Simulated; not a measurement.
H2N, charge -1, singlet, geometry from GFN2-xTB of the parent state (a state made from the parent by changing its charge) (a gas-phase anion, which may not be bound at this level); CAM-B3LYP/def2-SVP.

The input:
Input:
```yaml
crystal:
  periodic: [false, false, false]
  atoms:
    - {symbol: N, position_ang: [0.00669643, 0.12471327, 0.03430287]}
    - {symbol: H, position_ang: [-0.85214990, -0.39082144, -0.12434158]}
    - {symbol: H, position_ang: [0.80527491, -0.48217148, -0.11577850]}
basis:
  gaussian:
    orbitals: def2-SVP
hamiltonian:
  xc: cam_b3lyp
total_charge: -1
```

Write the output that the program gives for this input, abridged.


```
Functional definition: CAM-B3LYP
250 factors; integrals over basis functions are off by at most 4.9e-4 eV
70 factors; integrals over basis functions are off by at most 1.1e-5 eV
mean field evaluation 1: about -1517.2164 eV, gradient 9.6e0 eV
mean field evaluation 2: about -1517.3679 eV, gradient 6.5e0 eV
mean field evaluation 4: about -1517.4489 eV, gradient 2.5e-1 eV
mean field evaluation 8: about -1517.4470 eV, gradient 3.9e-3 eV
mean field -1517.44698644 eV, -55.7651481890 hartree, gradient 2.1e-6 eV, S^2 0.000000; 0 other end points of the search recorded, 0 dependent functions left out
reference -1517.44706126 eV, -55.7651509386 hartree; 5, 5 occupied and 19, 19 virtual orbitals, 250 factors
Total energy: -1517.44706126 eV, -55.7651509386 hartree
```
